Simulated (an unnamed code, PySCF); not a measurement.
Process, species as SMILES: C1NC1 -> [CH]1CN1 + H atom (the C-H bond breaks)

Property: bond dissociation energy (electronic), in kcal/mol. Terms: 6-311+G** with 5d; non-relativistic; 6-31G* and kin with 6d, 5d where marked; spin-orbit terms left out; no dispersion term unless named; UHF or UKS for open shells; valence correlation only. CBS marks a two-point X^-3 extrapolation of the correlation energy; Hartree-Fock from the larger set. [CCSD(T)-MP2]/basis is that difference in the basis named. First-principles rows: single points at B3LYP-D3(BJ) geometries (unnamed code).

Coupled cluster (unnamed code) is a level with limits of its own, used here on species with T1 under 0.025 (0.045 for open shells) and stable references: RI-MP2/CBS(cc-pVTZ,cc-pVQZ)+[CCSD(T)-MP2]/cc-pVTZ.

Value to compare with, RI-MP2/CBS(cc-pVTZ,cc-pVQZ)+[CCSD(T)-MP2]/cc-pVTZ (unnamed code): 113.0 kcal/mol.

```csv
level,program,bond dissociation energy (electronic) (kcal/mol),difference
HF/6-31G*,unnamed code,89.1,-23.9
BP86/def2-SVP,PySCF,107.6,-5.4
B3LYP/6-311+G**,unnamed code,108.7,-4.3
MP2/STO-3G,unnamed code,125.9,12.9
MP2/6-31G*,unnamed code,104.5,-8.5
B3PW91/6-31G* (5d),PySCF,108.7,-4.3
PBE/def2-TZVPD,unnamed code,106.2,-6.8
r2SCAN-D4/def2-TZVPD,unnamed code + dftd4,106.3,-6.7
B2PLYP-D3(BJ)/def2-TZVPD,unnamed code + dftd3,109.3,-3.7
```

Among the 6 habitual levels, HF/6-31G* lies farthest from RI-MP2/CBS(cc-pVTZ,cc-pVQZ)+[CCSD(T)-MP2]/cc-pVTZ (unnamed code) (-23.9 kcal/mol); 1 of 6 lie above it, and their mean absolute difference is 9.9 kcal/mol, the median 7.0. One case shows no general order.

The levels are drawn from those run, B3LYP/6-31G* more often than the rest, none by its result; runs whose electronic state is in doubt are left out.
